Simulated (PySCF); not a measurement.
# BLYP/cc-pVDZ run of C5H8 (spiropentane)

What is the energy change on altering one bond length of C5H8 (spiropentane) at BLYP/cc-pVDZ? The job is set up through a Python script.

The calculation is run with PySCF 2.14.0.

## Step 1: The system as given

C5H8 has 13 atoms, charge 0, and is taken as a singlet. SMILES: `C1CC12CC2`. The coordinates come from a GFN2-xTB relaxation.

Bond lengths: C1–C2 1.514 Å, C1–C3 1.478 Å, C2–C3 1.478 Å, C3–C4 1.478 Å, C3–C5 1.478 Å, C4–C5 1.514 Å, C1–H6 1.081 Å, C1–H7 1.081 Å, C2–H8 1.081 Å, C2–H9 1.081 Å, C4–H10 1.081 Å, C4–H11 1.081 Å, C5–H12 1.081 Å, C5–H13 1.081 Å. Some angles: C1–C2–C3 59.2°, C2–C1–C3 59.2°, C1–C3–C2 61.6°, C1–C3–C4 137.6°, C1–C3–C5 137.6°, C2–C3–C4 137.5°, C2–C3–C5 137.5°, C4–C3–C5 61.6°, C3–C4–C5 59.2°, C3–C5–C4 59.2°.

## Step 2: A single-point energy at BLYP/cc-pVDZ

Input file start.xyz:

```xyz
13
C5H8
C     -0.633700     0.282750     1.305530
C     -1.021880    -0.941280     0.503550
C      0.000380     0.000530     0.000490
C      1.368010    -0.070480    -0.555690
C      0.288030     0.729290    -1.252960
H     -0.053790     0.139370     2.206240
H     -1.344250     1.094330     1.371890
H     -1.993700    -0.953040     0.030880
H     -0.703750    -1.909020     0.863870
H      1.693820    -0.993430    -1.013800
H      2.160250     0.469120    -0.056700
H     -0.112210     0.344250    -2.180120
H      0.352800     1.807610    -1.223180
```

Input file input.py:

```python
from pyscf import gto, dft

mol = gto.M(
    atom='start.xyz',
    basis='cc-pvdz',
    charge=0,
    max_memory=1860,
    verbose=4,
)

calc0 = dft.RKS(mol, xc='blyp')
calc0.conv_tol = 1e-10
calc0.grids.level = 5
calc0.kernel()
if not calc0.converged:
    calc0 = calc0.newton().run(calc0.mo_coeff, calc0.mo_occ)

e_final = calc0.e_tot
print('E = %.10f Eh' % e_final)
```

Launch:

```sh
$ OMP_NUM_THREADS=1 python input.py
```

What it wrote:

```text
PySCF version 2.14.0

[... 81 lines left out ...]
converged SCF energy = -195.150029554011
E = -195.1500295540 Eh
```

Run time: 35 s. Hardware: 1 thread of Intel Xeon at 2.70GHz, shared host; peak memory 0.59 GiB.

## Step 3: The distorted shape

Input file run.py:

```python
from pyscf import gto, dft

molecule = gto.Mole()
molecule.atom = '''
C   -0.147793   0.288630   1.541864
C   -0.535973  -0.935400   0.739884
C    0.486287   0.006410   0.236824
C    1.853917  -0.064600  -0.319356
C    0.773937   0.735170  -1.016626
H    0.432117   0.145250   2.442574
H   -0.858343   1.100210   1.608224
H   -1.993700  -0.953040   0.030880
H   -0.217843  -1.903140   1.100204
H    2.179727  -0.987550  -0.777466
H    2.646157   0.475000   0.179634
H    0.373697   0.350130  -1.943786
H    0.838707   1.813490  -0.986846
'''
molecule.spin = 0
molecule.max_memory = 1860
molecule.basis = 'cc-pvdz'
molecule.verbose = 4
molecule.charge = 0
molecule.build()

mf = dft.RKS(molecule, xc='blyp')
mf.conv_tol = 1e-10
mf.grids.level = 5
mf.kernel()
if not mf.converged:
    mf = mf.newton().run(mf.mo_coeff, mf.mo_occ)

etot = mf.e_tot
print('E(%s) = %.9f' % ('BLYP', etot))
```

Launch:

```sh
$ OMP_NUM_THREADS=1 python run.py
```

What it wrote:

```text
PySCF version 2.14.0

[... 85 lines left out ...]
converged SCF energy = -195.085174569248
E(BLYP) = -195.085174569
```

It took 37 s on 1 thread of Intel Xeon at 2.70GHz, shared host; peak memory 0.59 GiB.

## Step 4: Summary of results

At BLYP/cc-pVDZ:

| quantity | value |
| --- | --- |
| first shape: total energy | -195.15003 Eh |
| first shape: dipole moment | 0.00 D |
| first shape: HOMO energy | -6.27 eV |
| first shape: LUMO energy | 1.55 eV |
| first shape: HOMO–LUMO gap | 7.82 eV |
| distorted shape: total energy | -195.08517 Eh |
| distorted shape: dipole moment | 0.77 D |
| distorted shape: HOMO energy | -6.34 eV |
| distorted shape: LUMO energy | -0.86 eV |
| distorted shape: HOMO–LUMO gap | 5.48 eV |
| energy change with the C2–H8 bond stretched from 1.081 to 1.621 Å | 1.765 eV |

What this shows: With the C2–H8 bond stretched from 1.081 to 1.621 Å the energy rises by 1.76 eV (41 kcal/mol). The first shape isn't relaxed at this level, so the change isn't measured from a minimum.
